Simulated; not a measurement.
**GeS (Pnma, No. 62)**

Method: PBE-D3(BJ) (plane waves, PAW).

Cell: relaxed at this level.

```yaml
interlayer_binding_energy: 35.2 meV/Å²
layer_repeat_distance: 5.329 Å
gap_between_the_layers: 2.653 Å
```

Note: a distance lies near a switch of the dispersion term, which can move the cell.

The computed numbers hold no vibrational or temperature effects.

Cost on a shared machine: about 11 core-minutes (a rough figure).
